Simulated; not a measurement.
Rock-salt TiN was calculated with PBE-D3(BJ) (plane waves, PAW).

Numerical settings: plane-wave cutoff 520 eV, 26×26×26 k mesh, Fermi–Dirac smearing 0.07 eV (set by the program), no spin polarisation, scalar-relativistic PAW data made under PBE.

Computed at the level's own relaxed cell.

Hill averages of the elastic tensor: K = 295.3 GPa, G = 202.9 GPa. Volume 9.299 Å³/atom, mean atomic mass 30.937 u.

**Question.** Work out the density, the sound velocities of a polycrystal and the elastic Debye temperature, and Pugh's ratio at this level.

**Answer.** ρ = 1.66054 × 30.937/9.299 = 5.524 g/cm³. v_l = √[(K + 4G/3)/ρ] = 10.121 km/s and v_t = √(G/ρ) = 6.061 km/s. The mean follows from 3/v_m³ = 1/v_l³ + 2/v_t³: v_m = 6.706 km/s. Θ_D = (ħ/k_B) v_m (6π²/V)^(1/3) = 76.38 K Å s/km × 6.706 × 1.8536 Å⁻¹ = 949 K, counting all atoms of the cell. K/G = 1.46, to be set beside Pugh's rough bound of 1.75 between brittle and ductile metals.

Note: the dispersion coefficients are held fixed in the derivatives.
